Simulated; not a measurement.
A run for the program: U-CCSD(T)/aug-cc-pV(5+d)Z on SH, 2S+1 = 2, a spin state set in the input, which need not be the lowest, a point of a bond scan (R = 1.351 Å). Files ending in .json are basis or fitting sets from the Basis Set Exchange.

Input:
```yaml
crystal:
  periodic: [false, false, false]
  atoms:
    - {symbol: H, position_ang: [0.00000000, 0.00000000, 0.00000000]}
    - {symbol: S, position_ang: [0.00000000, 0.00000000, 1.35054500]}
basis:
  gaussian:
    orbitals: aug-cc-pV_5+d_Z.json
    pivot_positions_ang: [[0.00000000, 0.00000000, 0.00000000], [0.00000000, 0.00000000, 1.35054500]]
magnetization: {spin_polarized: true, initial_magnetization: 1}
correlation: {method: ccsd_t, electrons: outside_noble_gas}
output: {orbitals: {seedname: ./end}}
```

Output:

```
WARN dft: RAYON_NUM_THREADS=2 ignored (pool sized by the plan → 2); use --threads N
Functional definition: HF
integrals: 1.72 GiB planned
1495 factors; integrals over basis functions are off by at most 2.3e-4 eV
mean field: 0.82 GiB planned
mean field evaluation 1: about -10832.7171 eV, gradient 6.8e0 eV
mean field evaluation 2: about -10832.7171 eV, gradient 6.8e0 eV
mean field evaluation 4: about -10833.1290 eV, gradient 9.9e-1 eV
mean field evaluation 8: about -10833.1399 eV, gradient 1.1e-3 eV
mean field evaluation 16: about -10833.1398 eV, gradient 4.9e-2 eV
mean field evaluation 32: about -10833.1398 eV, gradient 1.8e-2 eV
mean field -10833.13986281 eV, -398.1105469922 hartree, gradient 9.6e-7 eV, S^2 0.764881; 2 other end points of the search recorded, 0 dependent functions left out
5 core orbitals not correlated
reference -10833.13986281 eV, -398.1105469922 hartree; 4, 3 occupied and 207, 208 virtual orbitals, 1495 factors
second order -4.67211844 eV of doubles, -0.00000000 eV of singles
coupled cluster: 3.57 GiB planned
cycle   1  -5.06146018 eV  change   -3.9e-1 eV  update   4.8e-2
cycle   2  -5.23016723 eV  change   -1.7e-1 eV  update   1.7e-2
cycle   3  -5.23982647 eV  change   -9.7e-3 eV  update   4.9e-3
cycle   4  -5.24014220 eV  change   -3.2e-4 eV  update   1.7e-3
cycle   5  -5.23986974 eV  change    2.7e-4 eV  update   5.1e-4
cycle   6  -5.23980895 eV  change    6.1e-5 eV  update   1.9e-4
cycle   7  -5.23985549 eV  change   -4.7e-5 eV  update   6.7e-5
cycle   8  -5.23986758 eV  change   -1.2e-5 eV  update   2.1e-5
cycle   9  -5.23986453 eV  change    3.1e-6 eV  update   7.8e-6
perturbative correction -0.21654143 eV, -0.0079577507 hartree
Total energy: -10838.59626876 eV, -398.3110662125 hartree
```

The calculation finished and met its thresholds.

Cost: roughly 70 core-seconds.
